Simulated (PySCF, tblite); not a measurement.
# carbon dioxide and bromine monofluoride

A gas-phase complex of carbon dioxide and bromine monofluoride; neutral, singlet. The structure comes from a short search (6 tight-binding starts) and was relaxed by PBE0-D3(BJ)/def2-SVPD; another way of binding may lie lower. Frequencies by PBE0-D3(BJ)/def2-SVPD show no clear imaginary mode.

```json
{"part": "1", "name": "carbon dioxide", "SMILES": "O=C=O", "atoms": "1–3", "charge": "0", "multiplicity": "1"}
{"part": "2", "name": "bromine monofluoride", "SMILES": "FBr", "atoms": "4–5", "charge": "0", "multiplicity": "1"}
```

| atom | part | x (Å) | y (Å) | z (Å) |
| --- | --- | --- | --- | --- |
| O1 | 1 | -1.264 | 0.203 | -0.127 |
| C2 | 1 | -0.135 | -0.027 | -0.033 |
| O3 | 1 | 1.003 | -0.250 | 0.061 |
| Br4 | 2 | 2.716 | -2.366 | 0.261 |
| F5 | 2 | 3.787 | -3.783 | 0.391 |

```csv
contact,kind (by geometry),distance (Å),angle (°)
F5–Br4···O3,halogen bond,2.730,178
```

Interaction energies are complex less parts, with the parts frozen as they stand in it; counterpoise-corrected, in kcal/mol (PySCF).

Question: Give the interaction energy at each level run.

Answer: 
```csv
level,interaction,superposition error removed
wB97M-D3(BJ)/def2-TZVPD,-2.19,-0.14
PBE0-D3(BJ)/def2-TZVPD,-2.55,-0.16
RI-MP2/aug-cc-pVTZ,-2.59,-1.01
```

Question: What holds them together? Decompose the wB97M-D3(BJ)/def2-TZVPD energy: frozen parts, their antisymmetrised product, then relaxation.

Answer: electrostatic -4.4, Pauli repulsion +5.5, orbital relaxation -2.7, dispersion correction -0.8 kcal/mol, which sum to the value before the counterpoise correction; the Pauli term holds the exchange-correlation of the frozen density too. Of the attraction, 56 % is electrostatic, 34 % is orbital relaxation, 10 % is dispersion correction.

The parts were also relaxed and run alone, at the levels used for the complex: shieldings by PBE0/pcSseg-2.

Values alone: F5–Br4 bond (Å): 1.776; shielding of Br4 (ppm): -1239.9; shielding of O3 (ppm): 212.7; shielding of F5 (ppm): 807.7.

Question: What does binding change?

Answer: 
```tsv
property	alone	in the complex	change
F5–Br4 bond (Å)	1.776	1.782	+0.006
shielding of Br4 (ppm)	-1239.9	-939.9	+300.0
shielding of O3 (ppm)	212.7	223.6	+10.9
shielding of F5 (ppm)	807.7	734.5	-73.2
```

Shieldings and excitations lack spin-orbit coupling, which matters at and next to atoms heavier than Zn.

Time and hardware: on one thread of Arm Neoverse V2, PBE0/pcSseg-2 NMR shielding in PySCF, 19 s. The hosts were shared with other jobs.
